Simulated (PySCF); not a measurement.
# C4H6 (1,2-butadiene): CCSD(T)/cc-pVDZ

Aim: the energy change on altering one bond length of C4H6 (1,2-butadiene) at CCSD(T)/cc-pVDZ, from 2 runs. The job is set up through a Python script.

Program for the calculation: PySCF 2.14.0.

1 further run of the same task is left out (set aside as unsound or not needed).

### 1 Starting point

C4H6 has 10 atoms, charge 0, and is taken as a singlet. As SMILES, `C=C=CC`. Geometry: relaxed at PBE0-D4/def2-TZVP.

Bond lengths: C1–C2 1.301 Å, C2–C3 1.301 Å, C3–C4 1.498 Å, C1–H5 1.086 Å, C1–H6 1.086 Å, C3–H7 1.089 Å, C4–H8 1.094 Å, C4–H9 1.090 Å, C4–H10 1.094 Å. Some angles: C1–C2–C3 179.8°, C2–C3–C4 124.8°, C2–C1–H5 121.3°, C2–C1–H6 121.3°, C2–C3–H7 117.8°, C4–C3–H7 117.3°, C3–C4–H8 110.7°, C3–C4–H9 111.2°, C3–C4–H10 110.7°, H5–C1–H6 117.4°.

### 2 The energy at CCSD(T)/cc-pVDZ

Input file run.py:

```python
from pyscf import gto, cc

mol = gto.M(
    atom='''
C       -1.028170       1.640200      -0.807680
C       -0.215030       0.655980      -0.558970
C        0.595630      -0.329840      -0.305630
C        0.514080      -1.216670       0.898340
H       -1.938560       1.489100      -1.379480
H       -0.821990       2.645600      -0.453790
H        1.393720      -0.527930      -1.019220
H        0.380720      -2.261210       0.601840
H       -0.317990      -0.932190       1.542300
H        1.437620      -1.163020       1.482300
''',
    max_memory=1860,
    verbose=4,
    basis='cc-pvdz',
    spin=0,
)

mf = mol.RHF()
mf.conv_tol = 1e-10
mf.kernel()
if not mf.converged:
    mf = mf.newton().run(mf.mo_coeff, mf.mo_occ)

mycc = cc.CCSD(mf, frozen=4)
mycc.kernel()
e_t = mycc.ccsd_t()
energy = mycc.e_tot + e_t
print('E = %.10f Eh' % energy)
```

Launch:

```console
$ OMP_NUM_THREADS=1 python run.py
```

The log of the run:

```text
PySCF version 2.14.0

[INPUT] num. atoms = 10
[INPUT] num. electrons = 30
[INPUT] charge = 0
[INPUT] spin (= nelec alpha-beta = 2S) = 0
[INPUT] symmetry False subgroup None
[INPUT] Mole.unit = angstrom
[INPUT] Symbol           X                Y                Z      unit          X                Y                Z       unit  Magmom
[INPUT]  1 C     -1.028170000000   1.640200000000  -0.807680000000 AA   -1.942959709494   3.099528789512  -1.526293996289 Bohr   0.0
[INPUT]  2 C     -0.215030000000   0.655980000000  -0.558970000000 AA   -0.406347808565   1.239622543192  -1.056300211848 Bohr   0.0
[INPUT]  3 C      0.595630000000  -0.329840000000  -0.305630000000 AA    1.125577571575  -0.623307264927  -0.577556995451 Bohr   0.0
[INPUT]  4 C      0.514080000000  -1.216670000000   0.898340000000 AA    0.971470406116  -2.299173083975   1.697616566742 Bohr   0.0
[INPUT]  5 H     -1.938560000000   1.489100000000  -1.379480000000 AA   -3.663347476037   2.813991172090  -2.606839394315 Bohr   0.0
[INPUT]  6 H     -0.821990000000   2.645600000000  -0.453790000000 AA   -1.553335977131   4.999459435149  -0.857538818066 Bohr   0.0
[INPUT]  7 H      1.393720000000  -0.527930000000  -1.019220000000 AA    2.633749094329  -0.997643112942  -1.926046660679 Bohr   0.0
[INPUT]  8 H      0.380720000000  -2.261210000000   0.601840000000 AA    0.719456530144  -4.273067610128   1.137312770808 Bohr   0.0
[INPUT]  9 H     -0.317990000000  -0.932190000000   1.542300000000 AA   -0.600914010350  -1.761583796058   2.914524601917 Bohr   0.0
[INPUT] 10 H      1.437620000000  -1.163020000000   1.482300000000 AA    2.716708071197  -2.197789277392   2.801141034443 Bohr   0.0

nuclear repulsion = 102.773155500012
number of shells = 38
number of NR pGTOs = 146
number of NR cGTOs = 86
basis = cc-pvdz
ecp = {}

******** <class 'pyscf.scf.hf.RHF'> ********
method = RHF
initial guess = minao
damping factor = 0
level_shift factor = 0
DIIS = <class 'pyscf.scf.diis.CDIIS'>
diis_start_cycle = 1
diis_space = 8
diis_damp = 0
SCF conv_tol = 1e-10
SCF conv_tol_grad = None
SCF max_cycles = 50
direct_scf = True
direct_scf_tol = 1e-13
Set gradient conv threshold to 1e-05
Initial guess from minao.
init E= -155.648812340403
  HOMO = -0.236533497914026  LUMO = 0.060786127954239  gap/eV = 8.09048
cycle= 1 E= -154.86984143453  delta_E= 0.779  |g|= 0.318  |ddm|= 2.92
  HOMO = -0.368106711219936  LUMO = 0.148647960246667  gap/eV = 14.06161
cycle= 2 E= -154.909527258746  delta_E= -0.0397  |g|= 0.0924  |ddm|= 0.389
  HOMO = -0.350626327258179  LUMO = 0.166606179058372  gap/eV = 14.07461
cycle= 3 E= -154.9127837723  delta_E= -0.00326  |g|= 0.0363  |ddm|= 0.168
  HOMO = -0.356441905518901  LUMO = 0.165469740062461  gap/eV = 14.20194
cycle= 4 E= -154.91316332448  delta_E= -0.00038  |g|= 0.00616  |ddm|= 0.0388
  HOMO = -0.357292236609442  LUMO = 0.164665495841926  gap/eV = 14.20319
cycle= 5 E= -154.913180539283  delta_E= -1.72e-05  |g|= 0.00238  |ddm|= 0.0105
  HOMO = -0.357052366349644  LUMO = 0.165035016691848  gap/eV = 14.20672
cycle= 6 E= -154.913183298149  delta_E= -2.76e-06  |g|= 0.000634  |ddm|= 0.00418
  HOMO = -0.356995098024097  LUMO = 0.165062656606719  gap/eV = 14.20592
cycle= 7 E= -154.91318363776  delta_E= -3.4e-07  |g|= 0.000242  |ddm|= 0.00162
  HOMO = -0.357006029414507  LUMO = 0.165065447551612  gap/eV = 14.20629
cycle= 8 E= -154.913183682969  delta_E= -4.52e-08  |g|= 7.82e-05  |ddm|= 0.000607
  HOMO = -0.356984717772839  LUMO = 0.165073237853819  gap/eV = 14.20592
cycle= 9 E= -154.913183685982  delta_E= -3.01e-09  |g|= 1.82e-05  |ddm|= 0.000165
  HOMO = -0.356988598033539  LUMO = 0.165071680047287  gap/eV = 14.20598
cycle= 10 E= -154.913183686148  delta_E= -1.66e-10  |g|= 7.15e-06  |ddm|= 3.56e-05
  HOMO = -0.356987678570908  LUMO = 0.16507192103063  gap/eV = 14.20597
cycle= 11 E= -154.913183686165  delta_E= -1.62e-11  |g|= 1.02e-06  |ddm|= 1.51e-05
  HOMO = -0.356987671379799  LUMO = 0.165071967561352  gap/eV = 14.20597
Extra cycle  E= -154.913183686166  delta_E= -1.76e-12  |g|= 3.82e-07  |ddm|= 1.91e-06
converged SCF energy = -154.913183686166

******** <class 'pyscf.cc.ccsd.CCSD'> ********
CC2 = 0
CCSD nocc = 11, nmo = 82
frozen orbitals 4
max_cycle = 50
direct = 0
conv_tol = 1e-07
conv_tol_normt = 1e-05
diis_space = 6
diis_start_cycle = 0
diis_start_energy_diff = 1e+09
Init t2, MP2 energy = -155.446887119432  E_corr(MP2) -0.533703433266004
Init E_corr(CCSD) = -0.533703433266065
cycle = 1  E_corr(CCSD) = -0.560559009065684  dE = -0.0268555758  norm(t1,t2) = 0.0595653
cycle = 2  E_corr(CCSD) = -0.574968905090983  dE = -0.014409896  norm(t1,t2) = 0.0222791
cycle = 3  E_corr(CCSD) = -0.578814866604249  dE = -0.00384596151  norm(t1,t2) = 0.010142
cycle = 4  E_corr(CCSD) = -0.580598103276772  dE = -0.00178323667  norm(t1,t2) = 0.00403172
cycle = 5  E_corr(CCSD) = -0.58047702582383  dE = 0.000121077453  norm(t1,t2) = 0.00107937
cycle = 6  E_corr(CCSD) = -0.580407870576989  dE = 6.91552468e-05  norm(t1,t2) = 0.000290937
cycle = 7  E_corr(CCSD) = -0.580425430830508  dE = -1.75602535e-05  norm(t1,t2) = 0.000104538
cycle = 8  E_corr(CCSD) = -0.580430788127067  dE = -5.35729656e-06  norm(t1,t2) = 3.21512e-05
cycle = 9  E_corr(CCSD) = -0.580429264366547  dE = 1.52376052e-06  norm(t1,t2) = 1.02335e-05
cycle = 10  E_corr(CCSD) = -0.580429437534058  dE = -1.73167511e-07  norm(t1,t2) = 3.41095e-06
cycle = 11  E_corr(CCSD) = -0.580429385705652  dE = 5.18284056e-08  norm(t1,t2) = 9.53703e-07
CCSD converged
E(CCSD) = -155.4936130718719  E_corr = -0.5804293857056522
CCSD(T) correction = -0.0210760989742891
E = -155.5146891708 Eh
```

Run time: 26 s. Hardware: 1 thread of Arm Neoverse V2, shared host; peak memory 0.44 GiB.

### 3 The distorted shape, same level

Input file input.py:

```python
from pyscf import gto, scf, cc

mol = gto.M(
    atom='''
C     -2.137758     2.149624    -1.860651
C     -0.601146     0.289718    -1.390657
C      0.930779    -1.573212    -0.911914
C      0.776672    -3.249078     1.363260
H     -3.858146     1.864086    -2.941196
H     -1.553336     4.999459    -0.857539
H      2.438950    -1.947548    -2.260403
H      0.524658    -5.222972     0.802956
H     -0.795713    -2.711489     2.580168
H      2.521909    -3.147694     2.466784
''',
    spin=0,
    unit='bohr',
    basis='cc-pvdz',
    max_memory=1860,
    verbose=3,
)

mf = scf.RHF(mol)
mf.conv_tol = 1e-10
mf.kernel()
if not mf.converged:
    mf = mf.newton().run(mf.mo_coeff, mf.mo_occ)

mycc = cc.CCSD(mf, frozen=4)
mycc.kernel()
e_t = mycc.ccsd_t()
e_final = mycc.e_tot + e_t
print('E = %.10f Eh' % e_final)
```

Launch:

```console
$ OMP_NUM_THREADS=1 python input.py
```

The log of the run:

```text
converged SCF energy = -154.826094133544
E(CCSD) = -155.4193730247382  E_corr = -0.5932788911938851
CCSD(T) correction = -0.0233723283582575
E = -155.4427453531 Eh
```

Wall time 26 s (1 thread of Arm Neoverse V2, shared host); peak memory 0.43 GiB.

### 4 What came out

At CCSD(T)/cc-pVDZ, 4 core orbitals frozen:

| quantity | value |
| --- | --- |
| first shape: total energy | -155.51469 Eh |
| first shape: dipole moment (Hartree–Fock density) | 0.42 D |
| first shape: HOMO energy (Hartree–Fock orbitals) | -9.71 eV |
| first shape: LUMO energy (Hartree–Fock orbitals) | 4.49 eV |
| first shape: HOMO–LUMO gap (Hartree–Fock orbitals) | 14.21 eV |
| first shape: correlation energy (4 core orbitals frozen) | -601.5 mEh |
| first shape: (T) correction | -21.08 mEh |
| first shape: T1 diagnostic | 0.011 |
| distorted shape: total energy | -155.44275 Eh |
| distorted shape: dipole moment (Hartree–Fock density) | 1.06 D |
| distorted shape: HOMO energy (Hartree–Fock orbitals) | -9.52 eV |
| distorted shape: LUMO energy (Hartree–Fock orbitals) | 2.81 eV |
| distorted shape: HOMO–LUMO gap (Hartree–Fock orbitals) | 12.33 eV |
| distorted shape: correlation energy (4 core orbitals frozen) | -616.7 mEh |
| distorted shape: (T) correction | -23.37 mEh |
| distorted shape: T1 diagnostic | 0.012 |
| energy change with the C1–H6 bond stretched from 1.086 to 1.628 Å | 1.958 eV |

What this shows: With the C1–H6 bond stretched from 1.086 to 1.628 Å the energy rises by 1.96 eV (45 kcal/mol). The first shape isn't relaxed at this level, so the change isn't measured from a minimum. The triples (first shape) make up 3.5 % of the correlation energy. The triples (distorted shape) make up 3.8 % of the correlation energy.
